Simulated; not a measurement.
Geometry (Å), basis def2-TZVPD:
```xyz
9

C      1.28821     0.13705     0.01192
C      0.00467     0.47258     0.00111
H      1.60233    -0.90100     0.01240
H      2.07098     0.88456     0.02067
H     -0.26122     1.52667     0.00111
C     -1.13838    -0.49206    -0.01138
H     -0.78875    -1.52536    -0.01057
H     -1.78307    -0.34713     0.86039
H     -1.76726    -0.34316    -0.89395
```

Output of a run of the program:

```
WARN dft: RAYON_NUM_THREADS=4 ignored (pool sized by the plan → 4); use --threads N
Functional definition: BHLYP
integrals: 0.05 GiB planned
993 factors; their error is unknown
mean field: 0.80 GiB planned
mean field evaluation 1: about -3198.0700 eV, gradient 3.2e1 eV
mean field evaluation 2: about -3199.6479 eV, gradient 2.6e1 eV
mean field evaluation 4: about -3203.1825 eV, gradient 8.9e-1 eV
mean field evaluation 8: about -3203.1881 eV, gradient 3.4e-2 eV
mean field evaluation 16: about -3203.1895 eV, gradient 6.7e-5 eV
mean field -3203.18946070 eV, -117.7150414810 hartree, gradient 6.7e-5 eV, S^2 2.009293; 0 other end points of the search recorded, 0 dependent functions left out
reference -3203.18963593 eV, -117.7150479204 hartree; 13, 11 occupied and 152, 154 virtual orbitals, 993 factors
Total energy: -3203.18963593 eV, -117.7150479204 hartree
```

Write an input that produces this run.

This is not unique; one that fits is 
Input:
```yaml
crystal:
  periodic: [false, false, false]
  atoms:
    - {symbol: C, position_ang: [1.28821393, 0.13704514, 0.01192045]}
    - {symbol: C, position_ang: [0.00466619, 0.47258385, 0.00111358]}
    - {symbol: H, position_ang: [1.60232982, -0.90099925, 0.01239769]}
    - {symbol: H, position_ang: [2.07098219, 0.88456380, 0.02066987]}
    - {symbol: H, position_ang: [-0.26121508, 1.52666987, 0.00110742]}
    - {symbol: C, position_ang: [-1.13838143, -0.49205935, -0.01137507]}
    - {symbol: H, position_ang: [-0.78875001, -1.52536103, -0.01056700]}
    - {symbol: H, position_ang: [-1.78307485, -0.34713453, 0.86039285]}
    - {symbol: H, position_ang: [-1.76726422, -0.34315674, -0.89395457]}
basis:
  gaussian:
    orbitals: def2-TZVPD
hamiltonian:
  xc: {name: BHLYP}
magnetization: {spin_polarized: true, initial_magnetization: 2}
```
